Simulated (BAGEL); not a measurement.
# C5H10S (cyclopentanethiol) at HF/3-21G (density fitting with cc-pvqz-jkfit)

Aim: the vertical ionisation energy of C5H10S (cyclopentanethiol) at HF/3-21G (density fitting with cc-pvqz-jkfit), from 2 runs. 

The results are computed with BAGEL 1.2.2.

2 further runs of the same task are left out: 2 set aside as unsound or not needed. Runs told in other sessions of the task aren't counted.

## Step 1: Starting point

C5H10S has 16 atoms, charge 0, and is taken as a singlet. As SMILES, `SC1CCCC1`. Geometry: relaxed at PBE0-D4/def2-TZVP. This is one conformer, not always the lowest.

Bond lengths: S1–C2 1.806 Å, C2–C3 1.524 Å, C3–C4 1.532 Å, C4–C5 1.549 Å, C2–C6 1.524 Å, C5–C6 1.533 Å, S1–H7 1.344 Å, C2–H8 1.097 Å, C3–H9 1.095 Å, C3–H10 1.091 Å, C4–H11 1.091 Å, C4–H12 1.092 Å, C5–H13 1.092 Å, C5–H14 1.091 Å, C6–H15 1.091 Å, C6–H16 1.095 Å. Some angles: S1–C2–C3 116.0°, S1–C2–C6 116.0°, C3–C2–C6 103.0°, C2–C3–C4 103.8°, C3–C4–C5 105.8°, C4–C5–C6 105.8°, C2–C6–C5 103.9°, S1–C2–H8 103.3°, C3–C2–H8 109.2°, C6–C2–H8 109.3°.

## Step 2: The energy at HF/3-21G (density fitting with cc-pvqz-jkfit)

input.json

```json
{ "bagel": [

{
  "title": "molecule",
  "basis": "3-21g",
  "df_basis": "cc-pvqz-jkfit",
  "angstrom": true,
  "geometry": [
    { "atom": "S", "xyz": [       0.170540,       1.126080,       2.520590 ] },
    { "atom": "C", "xyz": [      -0.016010,       0.045260,       1.085410 ] },
    { "atom": "C", "xyz": [       1.199270,      -0.068900,       0.173560 ] },
    { "atom": "C", "xyz": [       0.657200,      -0.780020,      -1.070420 ] },
    { "atom": "C", "xyz": [      -0.859070,      -0.464650,      -1.110000 ] },
    { "atom": "C", "xyz": [      -1.137190,       0.407370,       0.119150 ] },
    { "atom": "H", "xyz": [       0.415420,       2.251970,       1.828720 ] },
    { "atom": "H", "xyz": [      -0.225690,      -0.933920,       1.532250 ] },
    { "atom": "H", "xyz": [       1.542370,       0.940050,      -0.078760 ] },
    { "atom": "H", "xyz": [       2.035260,      -0.586210,       0.646280 ] },
    { "atom": "H", "xyz": [       1.170710,      -0.455030,      -1.976900 ] },
    { "atom": "H", "xyz": [       0.817140,      -1.857740,      -0.990300 ] },
    { "atom": "H", "xyz": [      -1.439280,      -1.388830,      -1.059360 ] },
    { "atom": "H", "xyz": [      -1.152060,       0.037130,      -2.033800 ] },
    { "atom": "H", "xyz": [      -2.128980,       0.258420,       0.548230 ] },
    { "atom": "H", "xyz": [      -1.049610,       1.469040,      -0.134660 ] }
  ]
},

{ "title": "hf" },

{ "title": "print", "file": "orbitals.molden", "orbitals": true }

]}
```

The run is started by

```console
BAGEL_NUM_THREADS=1 BAGEL input.json > input.out
```

The log of the run:

```text
* using 1 threads per process

  ===============================================================
  ===============================================================

  *** Geometry ***

  { "atom" : "S", "xyz" : [      0.322274,      2.127983,      4.763225 ] },
  { "atom" : "C", "xyz" : [     -0.030255,      0.085529,      2.051128 ] },
  { "atom" : "C", "xyz" : [      2.266292,     -0.130202,      0.327981 ] },
  { "atom" : "C", "xyz" : [      1.241928,     -1.474024,     -2.022801 ] },
  { "atom" : "C", "xyz" : [     -1.623407,     -0.878061,     -2.097596 ] },
  { "atom" : "C", "xyz" : [     -2.148978,      0.769818,      0.225161 ] },
  { "atom" : "H", "xyz" : [      0.785030,      4.255607,      3.455780 ] },
  { "atom" : "H", "xyz" : [     -0.426492,     -1.764853,      2.895533 ] },
  { "atom" : "H", "xyz" : [      2.914657,      1.776437,     -0.148835 ] },
  { "atom" : "H", "xyz" : [      3.846084,     -1.107776,      1.221292 ] },
  { "atom" : "H", "xyz" : [      2.212321,     -0.859882,     -3.735800 ] },
  { "atom" : "H", "xyz" : [      1.544171,     -3.510620,     -1.871396 ] },
  { "atom" : "H", "xyz" : [     -2.719845,     -2.624508,     -2.001900 ] },
  { "atom" : "H", "xyz" : [     -2.177078,      0.070166,     -3.843325 ] },
  { "atom" : "H", "xyz" : [     -4.023189,      0.488343,      1.036005 ] },
  { "atom" : "H", "xyz" : [     -1.983475,      2.776083,     -0.254471 ] },

  Number of auxiliary basis functions:     1188

  Since a DF basis is specified, we compute 2- and 3-index integrals:
    o Being stored without compression. Storage requirement is 0.058 GB

  Number of basis functions:       78
  Number of electrons      :       56

    * METHOD: MOLECULE                             1.95

  *** RHF ***

  === Nuclear Repulsion ===
   302.5567244405

      * DIIS with orbital gradients will be used.

  === RHF iteration (3-21g) ===
      0       -589.54749012          0.01283726           0.30
      1       -589.63424850          0.00316924           0.29
      2       -589.64107414          0.00137174           0.29
      3       -589.64207045          0.00012406           0.29
      4       -589.64208712          0.00004530           0.30
      5       -589.64208912          0.00000904           0.30
      6       -589.64208921          0.00000298           0.29
      7       -589.64208922          0.00000085           0.29
      8       -589.64208923          0.00000012           0.30
      9       -589.64208923          0.00000005           0.30
     10       -589.64208923          0.00000002           0.29
     11       -589.64208923          0.00000000           0.29
    * SCF iteration converged.

    * Permanent dipole moment:
           (    0.006322,     0.132779,     0.890787) a.u.

    * METHOD: HF                                   4.07

    * METHOD: PRINT                                0.01

  ===============================================================
```

It took 6.3 s on 1 thread of Arm Neoverse V1, shared host; peak memory 0.26 GiB.

## Step 3: The doublet cation, same level

job.json

```json
{ "bagel": [

{
  "title": "molecule",
  "basis": "3-21g",
  "df_basis": "cc-pvqz-jkfit",
  "angstrom": true,
  "geometry": [
    { "atom": "S", "xyz": [       0.170540,       1.126080,       2.520590 ] },
    { "atom": "C", "xyz": [      -0.016010,       0.045260,       1.085410 ] },
    { "atom": "C", "xyz": [       1.199270,      -0.068900,       0.173560 ] },
    { "atom": "C", "xyz": [       0.657200,      -0.780020,      -1.070420 ] },
    { "atom": "C", "xyz": [      -0.859070,      -0.464650,      -1.110000 ] },
    { "atom": "C", "xyz": [      -1.137190,       0.407370,       0.119150 ] },
    { "atom": "H", "xyz": [       0.415420,       2.251970,       1.828720 ] },
    { "atom": "H", "xyz": [      -0.225690,      -0.933920,       1.532250 ] },
    { "atom": "H", "xyz": [       1.542370,       0.940050,      -0.078760 ] },
    { "atom": "H", "xyz": [       2.035260,      -0.586210,       0.646280 ] },
    { "atom": "H", "xyz": [       1.170710,      -0.455030,      -1.976900 ] },
    { "atom": "H", "xyz": [       0.817140,      -1.857740,      -0.990300 ] },
    { "atom": "H", "xyz": [      -1.439280,      -1.388830,      -1.059360 ] },
    { "atom": "H", "xyz": [      -1.152060,       0.037130,      -2.033800 ] },
    { "atom": "H", "xyz": [      -2.128980,       0.258420,       0.548230 ] },
    { "atom": "H", "xyz": [      -1.049610,       1.469040,      -0.134660 ] }
  ]
},

{
  "title": "uhf",
  "charge": 1,
  "nopen": 1
},

{
  "title": "print",
  "file": "orbitals.molden",
  "orbitals": true
}

]}
```

The run is started by

```console
BAGEL_NUM_THREADS=1 BAGEL job.json > job.out
```

The log of the run:

```text
* using 1 threads per process

  ===============================================================
  ===============================================================

  *** Geometry ***

  { "atom" : "S", "xyz" : [      0.322274,      2.127983,      4.763225 ] },
  { "atom" : "C", "xyz" : [     -0.030255,      0.085529,      2.051128 ] },
  { "atom" : "C", "xyz" : [      2.266292,     -0.130202,      0.327981 ] },
  { "atom" : "C", "xyz" : [      1.241928,     -1.474024,     -2.022801 ] },
  { "atom" : "C", "xyz" : [     -1.623407,     -0.878061,     -2.097596 ] },
  { "atom" : "C", "xyz" : [     -2.148978,      0.769818,      0.225161 ] },
  { "atom" : "H", "xyz" : [      0.785030,      4.255607,      3.455780 ] },
  { "atom" : "H", "xyz" : [     -0.426492,     -1.764853,      2.895533 ] },
  { "atom" : "H", "xyz" : [      2.914657,      1.776437,     -0.148835 ] },
  { "atom" : "H", "xyz" : [      3.846084,     -1.107776,      1.221292 ] },
  { "atom" : "H", "xyz" : [      2.212321,     -0.859882,     -3.735800 ] },
  { "atom" : "H", "xyz" : [      1.544171,     -3.510620,     -1.871396 ] },
  { "atom" : "H", "xyz" : [     -2.719845,     -2.624508,     -2.001900 ] },
  { "atom" : "H", "xyz" : [     -2.177078,      0.070166,     -3.843325 ] },
  { "atom" : "H", "xyz" : [     -4.023189,      0.488343,      1.036005 ] },
  { "atom" : "H", "xyz" : [     -1.983475,      2.776083,     -0.254471 ] },

  Number of auxiliary basis functions:     1188

  Since a DF basis is specified, we compute 2- and 3-index integrals:
    o Being stored without compression. Storage requirement is 0.058 GB

  Number of basis functions:       78
  Number of electrons      :       56

    * METHOD: MOLECULE                             1.97

  *** Open-shell HF ***

  === Nuclear Repulsion ===
   302.5567244405

      * DIIS with orbital gradients will be used.

  === UHF iteration (3-21g) ===
      0       -589.22000042          0.02511294           0.59
      1       -589.32414160          0.00719485           0.61
      2       -589.33596002          0.00377675           0.59
      3       -589.33869734          0.00107173           0.60
      4       -589.33966617          0.00042421           0.60
      5       -589.33987173          0.00018361           0.59
      6       -589.33992022          0.00004217           0.61
      7       -589.33992663          0.00001223           0.59
      8       -589.33992867          0.00000468           0.61
      9       -589.33992960          0.00000132           0.60
     10       -589.33992990          0.00000064           0.60
     11       -589.33993003          0.00000039           0.60
     12       -589.33993010          0.00000019           0.60
     13       -589.33993012          0.00000006           0.62
     14       -589.33993012          0.00000003           0.59
     15       -589.33993012          0.00000002           0.61
     16       -589.33993012          0.00000001           0.60
    * SCF iteration converged.

    * S^2 (UHF) is 0.7584

    * Permanent dipole moment:
           (   -0.171224,    -0.973223,    -1.152413) a.u.

    * METHOD: UHF                                 10.76

    * METHOD: PRINT                                0.01

  ===============================================================
```

It took 13 s on 1 thread of Arm Neoverse V1, shared host; peak memory 0.26 GiB.

## Step 4: Summary of results

Level: HF/3-21G (density fitting with cc-pvqz-jkfit).

```
                                          quantity          value
                      singlet C5H10S: total energy  -589.64209 Eh
                     singlet C5H10S: dipole moment         2.29 D
                       singlet C5H10S: HOMO energy       -9.57 eV
                       singlet C5H10S: LUMO energy        5.21 eV
                     singlet C5H10S: HOMO–LUMO gap       14.78 eV
                      doublet cation: total energy  -589.33993 Eh
                              doublet cation: ⟨S²⟩          0.758
vertical ionisation energy (to the doublet cation)       8.222 eV
```

The vertical ionisation energy comes to 8.22 eV (190 kcal/mol). −ε(HOMO) before ionisation, 9.57 eV, is 1.35 eV above this ionisation energy.
